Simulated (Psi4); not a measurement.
**B3LYP/6-31G(d) (spherical functions) run of BCl (SMILES [B]Cl)**

Aim: the vertical ionisation energy of BCl at B3LYP/6-31G* (spherical functions), from 2 runs. 

The calculation is run with Psi4 1.11.

## 1. The molecule

BCl: 2 atoms, total charge 0, spin state singlet. SMILES: `[B]Cl`. The shape is that of a PBE0-D4/def2-TZVP optimisation.

Bond lengths: B1–Cl2 1.718 Å.

## 2. The energy at B3LYP/6-31G(d) (spherical functions)

bcl.json

```json
{
 "schema_name": "qcschema_input",
 "schema_version": 1,
 "molecule": {
  "schema_name": "qcschema_molecule",
  "schema_version": 2,
  "symbols": ["B", "Cl"],
  "geometry": [0.0, 0.0, -0.13163832, 0.0, 0.0, 3.1146277],
  "molecular_charge": 0,
  "molecular_multiplicity": 1,
  "fix_symmetry": "c1",
  "fix_com": true,
  "fix_orientation": true
 },
 "driver": "energy",
 "model": {
  "method": "b3lyp",
  "basis": "6-31G*"
 },
 "keywords": {
  "reference": "rks",
  "puream": true,
  "e_convergence": 1e-09,
  "d_convergence": 1e-08,
  "scf_type": "pk",
  "dft_radial_points": 99,
  "dft_spherical_points": 590
 }
}
```

Run with:

```sh
$ psi4 --qcschema bcl.json -n 1 --memory 2200MB
```

stdout, cut to the lines that bear on the results:

```text
[...]
  Running in c1 symmetry.
[...]
  Nuclear repulsion =   26.183929313346905
[...]
  Multiplicity = 1
[...]
  Nalpha       = 11
  Nbeta        = 11
[...]
    Number of basis functions: 32
[...]
   @RKS iter   1:  -484.96088951785146   -2.40843e-01   4.22993e-03 DIIS/ADIIS
[...]
   @RKS iter   8:  -484.97429894874358   -2.78533e-11   6.64552e-09 DIIS
[...]
    Orbital Energies [Eh]
    ---------------------
    Doubly Occupied:
       1A   -101.568001     2A     -9.503744     3A     -7.262182
       4A     -7.258935     5A     -7.258935     6A     -6.843145
       7A     -0.885751     8A     -0.506866     9A     -0.387267
      10A     -0.387267    11A     -0.255498
[...]
  @RKS Final Energy:  -484.97429894874358
   => Energetics <=
    Nuclear Repulsion Energy =             26.1839293133469049
    One-Electron Energy =                -719.5870246589006456
    Two-Electron Energy =                 234.4035417675663666
    DFT Exchange-Correlation Energy =     -25.9747453707562101
    Empirical Dispersion Energy =           0.0000000000000000
    VV10 Nonlocal Energy =                  0.0000000000000000
    Total Energy =                       -484.9742989487435807
[...]
 Multipole Moments:
 ------------------------------------------------------------------------------------
     Multipole            Electronic (a.u.)      Nuclear  (a.u.)        Total (a.u.)
 ------------------------------------------------------------------------------------
 L = 1.  Multiply by 2.5417464519 to convert [e a0] to [Debye]
 Dipole X            :         -0.0000000            0.0000000           -0.0000000
 Dipole Y            :          0.0000000            0.0000000            0.0000000
 Dipole Z            :        -51.8197501           52.2904793            0.4707292
 Magnitude           :                                                    0.4707292
[...]
```

The result, in JSON:

```text
{
 "driver": "energy",
 "model": {
  "method": "b3lyp",
  "basis": "6-31G*"
 },
 "success": true,
 "return_result": -484.9742989487436,
 "properties": {
  "calcinfo_nbasis": 32,
  "calcinfo_nmo": 32,
  "calcinfo_nalpha": 11,
  "calcinfo_nbeta": 11,
  "calcinfo_natom": 2,
  "nuclear_repulsion_energy": 26.183929313346905,
  "return_energy": -484.9742989487436,
  "scf_one_electron_energy": -719.5870246589006,
  "scf_two_electron_energy": 234.40354176756637,
  "scf_xc_energy": -25.97474537075621,
  "scf_dipole_moment": [-4.70301373347007e-15, 2.9791411584547614e-15, 0.47072920517690164],
  "scf_total_energy": -484.9742989487436,
  "scf_iterations": 8
 }
}
```

Run time: 15 s. Hardware: 1 thread of Intel Xeon at 2.50GHz (Skylake/Cascade Lake), shared host; peak memory 0.29 GiB.

## 3. The doublet cation: energy and forces at UB3LYP/6-31G(d) (spherical functions)

job.in

```
memory 2200 MB

molecule molecule1 {
  1 2
  B      0.000000     0.000000    -0.069660
  Cl     0.000000     0.000000     1.648190
  units angstrom
  symmetry c1
  no_reorient
  no_com
}

set reference uks
set puream true
set e_convergence 1e-09
set d_convergence 1e-08
set scf_type pk
set dft_radial_points 99
set dft_spherical_points 590
set maxiter 100

gradient("b3lyp/6-31G*")
print_variables()
```

Run with:

```sh
$ psi4 -n 1 job.in job.out
```

job.out, cut to the lines that bear on the results:

```text
[...]
  Running in c1 symmetry.
[...]
  Nuclear repulsion =   26.183929276100940
[...]
  Multiplicity = 2
[...]
  Nalpha       = 11
  Nbeta        = 10
[...]
    Number of basis functions: 32
[...]
   @UKS iter   1:  -484.58452384624070    1.35522e-01   5.15658e-03 DIIS/ADIIS
[...]
   @UKS iter  10:  -484.60806786694735   -9.09495e-13   2.99963e-09 DIIS
[...]
   @S^2 Observed:                7.560780820E-01
[...]
  @UKS Final Energy:  -484.60806786694735
   => Energetics <=
    Nuclear Repulsion Energy =             26.1839292761009403
    One-Electron Energy =                -712.7622087024028588
    Two-Electron Energy =                 227.6816238132904857
    DFT Exchange-Correlation Energy =     -25.7114122539358654
    Empirical Dispersion Energy =           0.0000000000000000
    VV10 Nonlocal Energy =                  0.0000000000000000
    Total Energy =                       -484.6080678669473514
[...]
 Multipole Moments:
 ------------------------------------------------------------------------------------
     Multipole            Electronic (a.u.)      Nuclear  (a.u.)        Total (a.u.)
 ------------------------------------------------------------------------------------
 L = 1.  Multiply by 2.5417464519 to convert [e a0] to [Debye]
 Dipole X            :          0.0000000            0.0000000            0.0000000
 Dipole Y            :         -0.0000000            0.0000000           -0.0000000
 Dipole Z            :        -51.3517017           52.2904793            0.9387776
 Magnitude           :                                                    0.9387776
[...]
  -Total Gradient:
     Atom            X                  Y                   Z
    ------   -----------------  -----------------  -----------------
       1       -0.000000000000    -0.000000000000    -0.063198993412
       2        0.000000000000     0.000000000001     0.063198677818
[...]
```

Run time: 22 s. Hardware: 1 thread of Intel Xeon at 2.50GHz (Skylake/Cascade Lake), shared host; peak memory 0.29 GiB.

## 4. Outcome

Level: B3LYP/6-31G* (spherical functions).

```
                                          quantity          value
                         singlet BCl: total energy  -484.97430 Eh
                        singlet BCl: dipole moment         1.20 D
                          singlet BCl: HOMO energy       -6.95 eV
                          singlet BCl: LUMO energy       -1.70 eV
                        singlet BCl: HOMO–LUMO gap        5.26 eV
                      doublet cation: total energy  -484.60807 Eh
doublet cation: HOMO energy (highest over α and β)      -17.46 eV
 doublet cation: LUMO energy (lowest over α and β)      -12.65 eV
                              doublet cation: ⟨S²⟩          0.756
          doublet cation: largest force on an atom     3.250 eV/Å
vertical ionisation energy (to the doublet cation)       9.966 eV
```

The vertical ionisation energy comes to 9.97 eV (230 kcal/mol). −ε(HOMO) before ionisation, 6.95 eV, is 3.01 eV below this ionisation energy.
